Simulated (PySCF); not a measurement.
**Löwdin shares of the frontier orbitals**

CHF3O.
Structure used (GFN2-xTB), in Å, numbered top down from 1:
```xyz
6
CHF3O angstrom
O      0.9781   -0.3696   -0.2805
C     -0.2797   -0.0274   -0.0786
F     -0.7107   -0.3185    1.1631
F     -0.4958    1.2935   -0.2237
F     -1.0703   -0.6546   -0.9303
H      1.5816    0.0785    0.3285
```

Theory: PySCF, TDDFT B3LYP/def2-SVPD, vertical, gas phase, core orbitals frozen in the response.

Kohn–Sham orbitals with the atoms that hold most of them (Löwdin shares over 4%, at most four atoms; ? is withheld):

```csv
orbital,ε (eV),atoms
HOMO-3,-12.51,"F3 33%, F4 33%, F5 18%, O1 10%"
HOMO-2,-11.76,"F4 37%, F3 37%, F5 26%"
HOMO-1,-11.72,?
HOMO,-10.58,"O1 67%, F3 13%, F4 12%"
LUMO,-0.36,?
LUMO+1,1.29,"C2 22%, O1 19%, F5 17%, F4 17%"
LUMO+2,1.97,"O1 45%, F5 17%, F4 16%, F3 16%"
```

**Question.** Give the leading atoms of the LUMO.

**Answer.** O1 (bonded to C and H) 36%; H6 (bonded to O) 31%; C2 (bonded to 3 F and O) 18%; F4 (bonded to C) 6%.

**Question.** Which atoms hold the HOMO-1, and with what shares?

**Answer.** O1 (bonded to C and H) 42%; F4 (bonded to C) 20%; F3 (bonded to C) 20%; F5 (bonded to C) 13%. By element: fluorine 52%, oxygen 42%.

**Question.** How does S1 compare with the orbital gap of 10.22 eV?

**Answer.** S1 is at 8.89 eV (f = 0.015), 1.33 eV below the gap, made of HOMO→LUMO (98%). 

**Question.** One configuration dominates each of S1, S2, S3 and S4. Which, and how do the shares of the two leading atoms of either orbital change from the occupied to the empty one?

**Answer.** 
- S1 (8.89 eV, f 0.015), HOMO→LUMO (98%): O1 67% → 36%, F3 13% → at most 6%, H6 at most 4% → 31%
- S2 (10.17 eV, f 0.016), HOMO-1→LUMO (98%): O1 42% → 36%, F4 20% → 6%, H6 at most 7% → 31%
- S3 (10.41 eV, f 0.0004), HOMO-2→LUMO (99%): F4 37% → 6%, F3 37% → at most 6%, O1 at most 1% → 36%, H6 at most 1% → 31%
- S4 (10.83 eV, f 0.0003), HOMO→LUMO+1 (91%): O1 67% → 19%, F3 13% → at most 17%, C2 at most 4% → 22%

The run took 7.6 s on one thread, Arm Neoverse V1, shared host.
